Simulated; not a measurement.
in.yaml

```yaml
crystal:
  periodic: [false, false, false]
  atoms:
    - {symbol: As, position_ang: [0.000000, -0.031842, 0.000000]}
    - {symbol: H, position_ang: [0.000000, 1.183419, -1.230321]}
    - {symbol: H, position_ang: [0.000000, 1.183410, 1.230329]}
basis:
  gaussian: {orbitals: "6-31G*"}
magnetization: {spin_polarized: true, initial_magnetization: 1}
correlation: {method: bccd_t, electrons: outside_noble_gas, diis_vectors: 12}
scf: {lower_state_search: full}
```

```sh
$ dft run in.yaml --threads 1 --pin off --events-out ev --progress --plain --max-ram 2393MiB
```

The program prints:

```
395 factors; integrals over basis functions are off by at most 5.5e-4 eV
mean field evaluation 1: about -60817.6491 eV, gradient 5.2e0 eV
mean field evaluation 2: about -60817.6486 eV, gradient 5.2e0 eV
mean field evaluation 4: about -60817.9804 eV, gradient 5.9e-1 eV
mean field evaluation 8: about -60817.9876 eV, gradient 1.3e-2 eV
mean field evaluation 16: about -60817.9842 eV, gradient 3.1e-1 eV
mean field evaluation 32: about -60802.9204 eV, gradient 2.2e1 eV
mean field evaluation 64: about -60813.0228 eV, gradient 2.0e0 eV
mean field evaluation 96: about -60814.8739 eV, gradient 2.1e-1 eV
mean field -60817.98759873 eV, -2235.0198203409 hartree, gradient 2.3e-6 eV, S^2 0.769576; 5 other end points of the search recorded, 0 dependent functions left out
determinant -60817.98759873 eV, -2235.0198203409 hartree, with singles and doubles -60821.10710831 eV, -2235.1344602034 hartree
determinant -60814.87617572 eV, -2234.9054776540 hartree, with singles and doubles -60818.04716128 eV, -2235.0220092239 hartree
14 core orbitals not correlated: weight in the atoms' cores, before any rotation towards them, 1.000 or more for the frozen orbitals, at most 0.000 for the correlated occupied ones
reference -60817.98759873 eV, -2235.0198203409 hartree; 4, 3 occupied and 21, 22 virtual orbitals, 395 factors
second order -2.38027273 eV of doubles, -0.00000000 eV of singles
cycle   1  -3.11374354 eV  change   -3.6e-2 eV  update   1.0e-2
cycle   2  -3.11571177 eV  change   -2.0e-3 eV  update   2.9e-3
cycle   3  -3.11697586 eV  change   -1.3e-3 eV  update   1.1e-3
cycle   4  -3.11729160 eV  change   -3.2e-4 eV  update   4.4e-4
cycle   5  -3.11738484 eV  change   -9.3e-5 eV  update   2.3e-4
cycle   6  -3.11738676 eV  change   -1.9e-6 eV  update   9.3e-5
cycle   7  -3.11739458 eV  change   -7.8e-6 eV  update   2.6e-5
cycle   8  -3.11739314 eV  change    1.4e-6 eV  update   7.3e-6
perturbative correction -0.07989114 eV, -0.0029359454 hartree
Total energy: -60821.18488301 eV, -2235.1373183710 hartree
```

Ran on 1 thread of Arm Neoverse V1, shared host: 1.4 s wall, 0.09 GiB peak host memory.
